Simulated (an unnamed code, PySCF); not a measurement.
Complex: HF (SMILES F) (first 2 atoms) with HF (SMILES F); geometry from B3LYP-D3(BJ)/def2-TZVP, rigid monomers moved along the line of their centres of mass till F1···H4 is 3.25 Å.
(charge 0, multiplicity 1):
| atom | x (Å) | y (Å) | z (Å) |
|---|---|---|---|
| F | -0.0019 | -0.0457 | 0.2412 |
| H | -0.5306 | -0.7020 | -0.1468 |
| F | -0.1993 | -0.4685 | 4.3737 |
| H | -0.0541 | -0.2467 | 3.4804 |

Monomers are frozen at their geometry in the pair; levels with a basis set take the counterpoise correction. Rows marked so take none.

Frozen-core correlation. CBS(a, b) extrapolates the correlation energy as X⁻³ and adds the Hartree–Fock energy of set b. Rows in 6-31G* carry no dispersion term and start afresh at each structure (6-31G* with six Cartesian d functions).

Run with the unnamed code with Gaussian orbitals; PySCF for 6-31G* rows. Values without a source in brackets are computed.

Question: What is the computed interaction energy (HF/aug-cc-pVQZ)?

Answer: -1.3 kcal/mol
